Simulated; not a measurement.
# How the width of the whole s-p valence band of zinc-blende AlN (metastable phase) moves with the method

No measured value is used here.

```csv
level (code),value (eV),cell (Å³/atom)
LDA,(withheld),10.50
PBE,14.92,10.50
PBEsol-D3(BJ),15.01,10.31
r²SCAN+rVV10,15.76,10.39
PBE0,16.42,10.50
```

Q: Fill in the missing entries.

A: 
- LDA, value (eV): 14.77

Widths are read from band energies on the run's k points.  Values are at the measured cell; PBEsol-D3(BJ) at the level's own relaxed cell; r²SCAN+rVV10 at the level's own equilibrium cell. Cutoffs and k meshes differ between the levels. The program's density-functional and Hartree–Fock values are scalar-relativistic unless marked +SOC, with PAW data made under PBE.
